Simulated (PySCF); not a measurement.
Zinc-blende AlAs: correlation energy from several methods in one and the same small orbital space (PySCF; 2 atoms at the zone centre, 8 electrons in 17 orbitals, empty ones MP2 natural orbitals of a TZ basis, lattice constant set to 7.3593 Å). Its volume lies 120 % above that of the crystal's usual cell. It tests the methods against each other and lies far from the crystal's limit.

CCSDTQ gives -1.9504 eV per atom.

What share of it do MP2, CCSD, CCSD(T), CCSDT, CCSDT(Q) recover?

MP2 78.9 %; CCSD 91.9 %; CCSD(T) 99.5 %; CCSDT 99.5 %; CCSDT(Q) 99.9 %.

| method | E_corr (eV per atom) | share of CCSDTQ (%) | difference (meV) |
|---|---|---|---|
| MP2 | -1.5391 | 78.9 | 411 |
| CCSD | -1.7932 | 91.9 | 157 |
| CCSD(T) | -1.9405 | 99.5 | 10 |
| CCSDT | -1.9408 | 99.5 | 10 |
| CCSDT(Q) | -1.9491 | 99.9 | 1 |
| CCSDTQ | -1.9504 | 100.0 | 0 |

MP2, (T) and (Q) use filled levels shifted down by the Madelung term, which in so small a cell is larger than the gap itself (9.0 against 5.7 eV), so these rows hang on it.

CCSDTQ is the highest level reached here, not an exact value.
